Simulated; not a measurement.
Energy profile

The step: C₂H₃Cl₂F (FC(Cl)CCl) → C₂H₂Cl₂ (ClC=CCl) + HF; bonds formed: F1–H8; bonds broken: F1–C2, C5–H8 (atoms numbered as in the saddle structure below).

```csv
atom,x (Å),y (Å),z (Å)
F1,-1.5378,-0.7207,-0.5291
C2,0.3446,-0.5919,-0.1584
H3,0.5842,-0.8081,-1.1910
Cl4,0.5882,-1.8634,0.9243
C5,0.1579,0.7206,0.3126
Cl6,0.5993,2.0235,-0.7586
H7,0.3316,0.9261,1.3612
H8,-1.0678,0.3141,0.0389
```

Electronic energies by CCSD(T) at an estimated basis limit (MP2 extrapolated from triple and quadruple zeta, plus CCSD(T) − MP2 in triple zeta), on PBE0-D4/def2-TZVP structures; C₂H₃Cl₂F, closed shell; no counterpoise correction. Basis: def2-TZVPP and def2-QZVPP; cores frozen in the correlated methods. Extrapolation: Hartree–Fock as exp(−7.88 √X), correlation as X^−2.97.

Question: Give the profile in kJ/mol, counted from the start structure. (An estimate is asked for; the value comes from the calculation.)

Answer: Computed:
| point | kJ/mol |
| --- | --- |
| start structure | 0.0 |
| saddle | 293.0 |
| end structure | 58.7 |
| separated: HF (F1, H8; singlet) + C₂H₂Cl₂ (linked as [Cl][CH][CH][Cl]; C2, H3, Cl4, C5, Cl6, H7; singlet) | 67.0 |

T1 diagnostic: at most 0.019. The restricted Hartree–Fock reference is unstable towards an unrestricted one at one or more of these structures.

For scale, one of the runs: CCSD(T)/def2-TZVPP, 219 basis functions (an equivalent command: `dft run in.yaml --threads 4`). Hardware: 4 CPU threads, shared host. Wall time 81 s; peak host memory 3.4 GiB.
